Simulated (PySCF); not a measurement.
Gas-phase reaction: 4 CH2Cl2 ⇌ 4 Cl2 + C4H8 (1-butene)

Energies from PySCF (xtb for GFN2), thermal terms from the rigid-rotor harmonic-oscillator model, ideal gas at 1 bar. Table values come from the NASA 1993 polynomials. † marks an energy on the PBE0/def2-TZVP geometry and frequencies; other levels use their own. MP2 freezes the core. 6-31G* has spherical d functions here. All species are closed-shell singlets. MP2 isn't extrapolated to the basis-set limit.

Levels: a) PBE0/def2-TZVP; b) HF/6-31G*; c) GFN2-xTB; d) PBE0/def2-SVP†; e) MP2/def2-SVP†.

Task: Order the levels by the distance of their ΔH°(298 K) from the table for this reaction, closest first.

Result: a (+13 kJ), d (+48 kJ), e (+68 kJ), b (+96 kJ), c (-211 kJ)

The table gives 381 kJ. The order holds for this reaction alone, and for the 1993 entries, some of which have been revised since.
